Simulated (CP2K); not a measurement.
# SiN2H5 (SMILES N[SiH]N) at GFN2-xTB

What is the vertical electron affinity of SiN2H5 at GFN2-xTB? 

The results are computed with CP2K 2026.2.

1 further run of the same task is left out (set aside as unsound or not needed).

## Step 1: The molecule

SiN2H5: 8 atoms, total charge 0, spin state doublet. As SMILES, `N[SiH]N`. The coordinates come from a PBE0-D4/def2-TZVP relaxation. This is one conformer, not always the lowest.

Bond lengths: N1–Si2 1.713 Å, Si2–N3 1.720 Å, N1–H4 1.008 Å, N1–H5 1.005 Å, Si2–H6 1.504 Å, N3–H7 1.008 Å, N3–H8 1.008 Å. Angles: N1–Si2–N3 106.1°, N1–Si2–H6 117.2°, N3–Si2–H6 103.6°, Si2–N1–H4 122.2°, Si2–N1–H5 121.8°, Si2–N3–H7 120.2°, Si2–N3–H8 119.6°, H4–N1–H5 112.8°, H7–N3–H8 111.5°.

## Step 2: A single-point energy at GFN2-xTB

Input file molecule.xyz:

```xyz
8

N     -1.027000     0.622100    -0.768300
Si     0.527700     0.579900    -0.050700
N      0.789500    -1.052600     0.425100
H     -1.817900     0.144500    -0.364600
H     -1.296600     1.349400    -1.406800
H      0.716400     1.354100     1.225100
H      0.730800    -1.794000    -0.255200
H      1.468900    -1.260500     1.139500
```

Input file mol.inp:

```
&GLOBAL
   PROJECT_NAME mol
   RUN_TYPE ENERGY
   PRINT_LEVEL MEDIUM
&END GLOBAL

&FORCE_EVAL
   METHOD QS
   &DFT
      MULTIPLICITY 2
      UKS T
      ! Quickstep
      &QS
         METHOD XTB
         EPS_DEFAULT 1.0E-10
         &XTB
            GFN_TYPE TBLITE
            &TBLITE
               METHOD GFN2
            &END TBLITE
            CHECK_ATOMIC_CHARGES F
         &END XTB
      &END QS
      ! isolated system
      &POISSON
         PERIODIC NONE
         POISSON_SOLVER ANALYTIC
      &END POISSON
      &SCF
         SCF_GUESS ATOMIC
         EPS_SCF 1.0E-07
         MAX_SCF 150
         ADDED_MOS 4
         &DIAGONALIZATION
            ALGORITHM STANDARD
         &END DIAGONALIZATION
         &MIXING
            METHOD DIRECT_P_MIXING
            ALPHA 0.4
         &END MIXING
         &SMEAR ON
            METHOD FERMI_DIRAC
            ELECTRONIC_TEMPERATURE [K] 300
            FIXED_MAGNETIC_MOMENT 1.0
         &END SMEAR
      &END SCF
      &PRINT
         &MOMENTS
            PERIODIC F
            REFERENCE COM
            MAX_MOMENT 1
         &END MOMENTS
         &MO ON
            ENERGIES T
            OCCUPATION_NUMBERS T
            NDIGITS 6
            &EACH
               QS_SCF 0
            &END EACH
            ADD_LAST NUMERIC
         &END MO
         &HIRSHFELD OFF
         &END HIRSHFELD
      &END PRINT
   &END DFT
   &SUBSYS
      &CELL
         ABC 15.3 15.1 14.6
         PERIODIC NONE
      &END CELL
      &TOPOLOGY
         COORD_FILE_NAME molecule.xyz
         COORD_FILE_FORMAT XYZ
         &CENTER_COORDINATES
         &END CENTER_COORDINATES
      &END TOPOLOGY
   &END SUBSYS
&END FORCE_EVAL
```

Started as:

```bash
$ OMP_NUM_THREADS=1 cp2k.psmp mol.inp > mol.out
```

Standard output, shortened:

```text
CP2K| version string:                                       CP2K version 2026.2
[...]
 GLOBAL| Method name                                                        CP2K
[...]
 GLOBAL| Run type                                                         ENERGY
[...]
                             - Atoms:                                          8
[...]
                             - Spherical basis functions:                     22
[...]
 Number of electrons:                                                         10
[...]
  *** SCF run converged in    18 steps ***
[...]
  Fermi energy:                                                -0.22040342117730
[...]
 TB_DIPOLE| Moment [Debye]          0.40694692       0.26478053      -0.61239572
 TB_DIPOLE| Derivative [a.u.]       0.00000000       0.00000000       0.00000000
[...]
 ENERGY| Total FORCE_EVAL ( QS ) energy [hartree]            -10.083887451938056
[...]
```

Wall time 1.3 s (1 thread of Intel Xeon at 2.70GHz, shared host); peak memory 0.19 GiB.

## Step 3: The singlet anion at the same level

molecule.xyz is that of step 2.

Input file qs.inp:

```
&GLOBAL
  PROJECT qs
  RUN_TYPE ENERGY
  PRINT_LEVEL MEDIUM
&END GLOBAL

&FORCE_EVAL
  METHOD QS
  &DFT
    CHARGE -1
    &QS
      METHOD XTB
      EPS_DEFAULT 1.0E-10
      &XTB
        GFN_TYPE TBLITE
        &TBLITE
          METHOD GFN2
        &END TBLITE
        CHECK_ATOMIC_CHARGES F
      &END XTB
    &END QS
    &POISSON
      PERIODIC NONE
      POISSON_SOLVER ANALYTIC
    &END POISSON
    &SCF
      SCF_GUESS ATOMIC
      EPS_SCF 1.0E-07
      MAX_SCF 150
      ADDED_MOS 2
      &DIAGONALIZATION
        ALGORITHM STANDARD
      &END DIAGONALIZATION
      &MIXING
        METHOD DIRECT_P_MIXING
        ALPHA 0.4
      &END MIXING
    &END SCF
    &PRINT
      &MOMENTS
        PERIODIC F
        REFERENCE COM
        MAX_MOMENT 1
      &END MOMENTS
      &MO ON
        ENERGIES T
        OCCUPATION_NUMBERS T
        NDIGITS 6
        &EACH
          QS_SCF 0
        &END EACH
        ADD_LAST NUMERIC
      &END MO
      &HIRSHFELD OFF
      &END HIRSHFELD
    &END PRINT
  &END DFT
  &SUBSYS
    &CELL
      ABC 15.3 15.1 14.6
      PERIODIC NONE
    &END CELL
    &TOPOLOGY
      COORD_FILE_NAME molecule.xyz
      COORD_FILE_FORMAT XYZ
      &CENTER_COORDINATES
      &END CENTER_COORDINATES
    &END TOPOLOGY
  &END SUBSYS
&END FORCE_EVAL
```

Started as:

```bash
$ OMP_NUM_THREADS=1 cp2k.psmp qs.inp > qs.out
```

Standard output, shortened:

```text
CP2K| version string:                                       CP2K version 2026.2
[...]
 GLOBAL| Method name                                                        CP2K
[...]
 GLOBAL| Run type                                                         ENERGY
[...]
                             - Atoms:                                          8
[...]
                             - Spherical basis functions:                     22
[...]
 Number of electrons:                                                         20
[...]
  *** SCF run converged in    14 steps ***
[...]
  Fermi energy:                                                 0.09535684056937
[...]
 TB_DIPOLE| Moment [Debye]          0.48866347      -0.21549637      -1.63990483
 TB_DIPOLE| Derivative [a.u.]       0.00000000       0.00000000       0.00000000
[...]
 ENERGY| Total FORCE_EVAL ( QS ) energy [hartree]            -10.215063590004892
[...]
```

It took 1.2 s on 1 thread of Intel Xeon at 2.70GHz, shared host; peak memory 0.19 GiB.

## Step 4: Outcome

Level: GFN2-xTB.

| quantity | value |
| --- | --- |
| doublet SiN2H5: total energy | -10.08389 Eh |
| doublet SiN2H5: dipole moment (from atomic charges alone) | 0.78 D |
| doublet SiN2H5: HOMO energy (highest over α and β) | -7.20 eV |
| doublet SiN2H5: LUMO energy (lowest over α and β) | -6.65 eV |
| doublet SiN2H5: dispersion energy | -9.48 kJ/mol |
| singlet anion: total energy | -10.21506 Eh |
| singlet anion: HOMO energy | -0.54 eV |
| singlet anion: LUMO energy | 3.49 eV |
| singlet anion: HOMO–LUMO gap | 4.03 eV |
| singlet anion: dispersion energy | -13.48 kJ/mol |
| vertical electron affinity (to the singlet anion) | 3.569 eV |

**Reading.** At fixed nuclei the extra electron is bound by 3.57 eV (344 kJ/mol). A minimal valence basis can't be trusted even for the sign of an electron affinity. xTB total energies overstate such differences by several eV unless an empirical shift is taken off; none is applied here. The dipole (doublet SiN2H5) comes from point charges on the atoms alone, without atomic dipoles, so it is partial.
